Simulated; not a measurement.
Input (PBE/def2-TZVPD):

Input:
```yaml
crystal:
  periodic: [false, false, false]
  atoms:
    - {symbol: O, position_ang: [-1.66114469, 0.13057589, 0.03706797]}
    - {symbol: C, position_ang: [-0.58344504, -0.40829064, -0.06362926]}
    - {symbol: S, position_ang: [1.04936424, 0.08782104, 0.00532698]}
basis:
  gaussian:
    orbitals: def2-TZVPD
hamiltonian:
  xc: {name: PBE}
total_charge: -1
magnetization: {spin_polarized: true, initial_magnetization: 1}
output: {forces: true}
```

End of the output:

```
651 factors; their error is unknown
mean field: 0.38 GiB planned
mean field evaluation 1: about -13913.0683 eV, gradient 9.7e0 eV
mean field evaluation 2: about -13907.7616 eV, gradient 3.5e1 eV
mean field evaluation 4: about -13913.5764 eV, gradient 4.0e0 eV
mean field evaluation 8: about -13913.6601 eV, gradient 1.2e-1 eV
mean field evaluation 16: about -13913.6602 eV, gradient 4.6e-5 eV
mean field -13913.66015540 eV, -511.3175796934 hartree, gradient 4.6e-5 eV, S^2 0.753225; 1 other end points of the search recorded, 0 dependent functions left out
the calculation of the forces begins
reference -13913.66019325 eV, -511.3175810843 hartree; 16, 15 occupied and 107, 108 virtual orbitals, 651 factors
Total energy: -13913.66019325 eV, -511.3175810843 hartree
Atom 0 at    -1.661145     0.130576     0.037068 Å, force    -0.608847     0.162256     0.032893 eV/Å
Atom 1 at    -0.583445    -0.408291    -0.063629 Å, force     0.640531    -0.058788    -0.015717 eV/Å
Atom 2 at     1.049364     0.087821     0.005327 Å, force    -0.031684    -0.103468    -0.017176 eV/Å
Dipole moment:    -0.089126    -0.027417    -0.003821 e Å
```
